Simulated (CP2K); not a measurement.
# AM1 run of C2H2F3 (SMILES F[CH]C(F)F)

What is the vertical doublet–quartet gap of C2H2F3 at AM1? 

The results are computed with CP2K 2026.2.

**1. The molecule**

The species is C2H2F3 (7 atoms), meant as a doublet with charge 0. SMILES: `F[CH]C(F)F`. The shape is that of a GFN2-xTB optimisation. This is one conformer, not always the lowest.

Bond lengths: F1–C2 1.329 Å, C2–C3 1.473 Å, C3–F4 1.366 Å, C3–F5 1.363 Å, C2–H6 1.074 Å, C3–H7 1.101 Å. Angles: F1–C2–C3 118.1°, C2–C3–F4 111.5°, C2–C3–F5 111.4°, F4–C3–F5 104.6°, F1–C2–H6 116.3°, C3–C2–H6 125.5°, C2–C3–H7 112.6°, F4–C3–H7 108.1°, F5–C3–H7 108.3°.

**2. The energy at AM1**

qs.inp

```
&global
  project_name qs
  run_type ENERGY
  print_level MEDIUM
&end

&force_eval
  method QS
  &dft
    charge 0
    multiplicity 2
    lsd T
    &qs
      method AM1
      eps_default 1.0E-10
      &se
        &coulomb
          cutoff [angstrom] 50
          rc_range [angstrom] 0
        &end
        &exchange
          cutoff [angstrom] 50
          rc_range [angstrom] 0
        &end
      &end
    &end
    # cluster boundary conditions
    &poisson
      periodic NONE
      poisson_solver ANALYTIC
    &end
    &scf
      scf_guess ATOMIC
      eps_scf 1.0E-07
      max_scf 150
      added_mos 2
      &diagonalization
        algorithm STANDARD
      &end
      &mixing
        method DIRECT_P_MIXING
        alpha 0.4
      &end
    &end
    &print
      &moments
        periodic F
        reference COM
        max_moment 1
      &end
      &mo ON
        energies T
        occupation_numbers T
        ndigits 6
        &each
          qs_scf 0
        &end
        add_last NUMERIC
      &end
      &hirshfeld OFF
      &end
    &end
  &end
  &subsys
    &cell
      abc [angstrom] 18.8 18 18
      periodic NONE
    &end
    &coord
      UNIT bohr
      F     -3.0159462    -1.9012724     0.4266057
      C     -1.6235582     0.1006090    -0.1778610
      C      1.1369348    -0.0777055     0.1364949
      F      2.3685071     0.2792637    -2.1034730
      F      2.0287911     1.7889470     1.6724832
      H     -2.6291571     1.7200854    -0.8732991
      H      1.7344473    -1.9099462     0.9190683
    &end
    &topology
      &center_coordinates
      &end
    &end
  &end
&end
```

Started as:

```bash
$ OMP_NUM_THREADS=1 cp2k.psmp -i qs.inp -o qs.out
```

The program printed:

```text
CP2K| version string:                                       CP2K version 2026.2
[...]
 GLOBAL| Method name                                                        CP2K
[...]
 GLOBAL| Run type                                                         ENERGY
[...]
                             - Atoms:                                          7
[...]
                             - Spherical basis functions:                     22
[...]
 Number of electrons:                                                         16
[...]
     1 P_Mix/Diag. 0.40E+00    0.0     0.38873483       -58.1202398322 -5.81E+01
[...]
    24 DIIS/Diag.  0.61E-07    0.0     0.00000002       -63.9041059458 -1.42E-13
  *** SCF run converged in    24 steps ***
  Core-core repulsion energy [eV]:                           2424.36004062843949
  Core Hamiltonian energy [eV]:                             -2882.03351535134334
  Two-electron integral energy [eV]:                        -2562.49136435776381
  Electronic energy [eV]:                                   -4163.27919753022525
  Total energy [eV]:                                        -1738.91915690178598
  Atomic reference energy [eV]:                              1733.09332972536504
  Heat of formation [kcal/mol]:                              -134.34677690649892
[...]
 SE_DIPOLE| Moment [Debye]          0.72490107       0.46169603      -0.14763336
 SE_DIPOLE| Derivative [a.u.]       0.00000000       0.00000000       0.00000000
 ENERGY| Total FORCE_EVAL ( QS ) energy [hartree]            -63.904105945821335
[...]
```

Wall time 0.24 s (1 thread of Arm Neoverse V2, shared host).

**3. The quartet, same level**

qs.inp

```
&GLOBAL
  PROJECT_NAME qs
  RUN_TYPE ENERGY
  PRINT_LEVEL MEDIUM
&END GLOBAL

&FORCE_EVAL
  METHOD QS
  &DFT
    MULTIPLICITY 4
    LSD T
    &QS
      METHOD AM1
      EPS_DEFAULT 1.0E-10
      &SE
        &COULOMB
          CUTOFF [angstrom] 50
          RC_RANGE [angstrom] 0
        &END COULOMB
        &EXCHANGE
          CUTOFF [angstrom] 50
          RC_RANGE [angstrom] 0
        &END EXCHANGE
      &END SE
    &END QS
    &POISSON
      PERIODIC NONE
      POISSON_SOLVER ANALYTIC
    &END POISSON
    &SCF
      SCF_GUESS ATOMIC
      EPS_SCF 1.0E-07
      MAX_SCF 100
      ADDED_MOS 4
      &DIAGONALIZATION
        ALGORITHM STANDARD
      &END DIAGONALIZATION
      &MIXING
        METHOD DIRECT_P_MIXING
        ALPHA 0.4
      &END MIXING
    &END SCF
    &PRINT
      &MOMENTS
        PERIODIC F
        REFERENCE COM
        MAX_MOMENT 1
      &END MOMENTS
      &MO ON
        ENERGIES T
        OCCUPATION_NUMBERS T
        NDIGITS 6
        &EACH
          QS_SCF 0
        &END EACH
        ADD_LAST NUMERIC
      &END MO
      &HIRSHFELD OFF
      &END HIRSHFELD
    &END PRINT
  &END DFT
  &SUBSYS
    &CELL
      ABC 18.8 18 18
      PERIODIC NONE
    &END CELL
    &COORD
      UNIT bohr
      F     -3.0159462    -1.9012724     0.4266057
      C     -1.6235582     0.1006090    -0.1778610
      C      1.1369348    -0.0777055     0.1364949
      F      2.3685071     0.2792637    -2.1034730
      F      2.0287911     1.7889470     1.6724832
      H     -2.6291571     1.7200854    -0.8732991
      H      1.7344473    -1.9099462     0.9190683
    &END COORD
    &TOPOLOGY
      &CENTER_COORDINATES
      &END CENTER_COORDINATES
    &END TOPOLOGY
  &END SUBSYS
&END FORCE_EVAL
```

Started as:

```bash
$ OMP_NUM_THREADS=1 cp2k.psmp -i qs.inp > qs.out 2>&1
```

The program printed:

```text
CP2K| version string:                                       CP2K version 2026.2
[...]
 GLOBAL| Method name                                                        CP2K
[...]
 GLOBAL| Run type                                                         ENERGY
[...]
                             - Atoms:                                          7
[...]
                             - Spherical basis functions:                     22
[...]
 Number of electrons:                                                         17
[...]
     1 P_Mix/Diag. 0.40E+00    0.0     0.40099775       -58.1202398322 -5.81E+01
[...]
    41 DIIS/Diag.  0.68E-07    0.0     0.00000009       -63.7019700405 -9.95E-14
  *** SCF run converged in    41 steps ***
  Core-core repulsion energy [eV]:                           2424.36004062843949
  Core Hamiltonian energy [eV]:                             -2874.73057718990685
  Two-electron integral energy [eV]:                        -2566.09644526108559
  Electronic energy [eV]:                                   -4157.77879982044942
  Total energy [eV]:                                        -1733.41875919201016
  Atomic reference energy [eV]:                              1733.09332972536504
  Heat of formation [kcal/mol]:                                -7.50458237606448
[...]
 SE_DIPOLE| Moment [Debye]         -0.13096946       0.44412882      -0.22636489
 SE_DIPOLE| Derivative [a.u.]       0.00000000       0.00000000       0.00000000
 ENERGY| Total FORCE_EVAL ( QS ) energy [hartree]            -63.701970040540999
[...]
```

Wall time 0.28 s (1 thread of Arm Neoverse V2, shared host).

**4. What came out**

Level: AM1.

| quantity | value |
| --- | --- |
| doublet: total energy | -63.90411 Eh |
| doublet: dipole moment | 0.87 D |
| doublet: HOMO energy (highest over α and β) | -10.34 eV |
| doublet: LUMO energy (lowest over α and β) | -0.03 eV |
| doublet: heat of formation | -134.3 kcal/mol |
| quartet: total energy | -63.70197 Eh |
| quartet: dipole moment | 0.52 D |
| quartet: HOMO energy (highest over α and β) | -7.30 eV |
| quartet: LUMO energy (lowest over α and β) | -3.90 eV |
| quartet: heat of formation | -7.5 kcal/mol |
| vertical energy of the quartet above the doublet | 5.500 eV |

What this shows: At this shape the quartet lies 5.50 eV (127 kcal/mol) above the doublet.
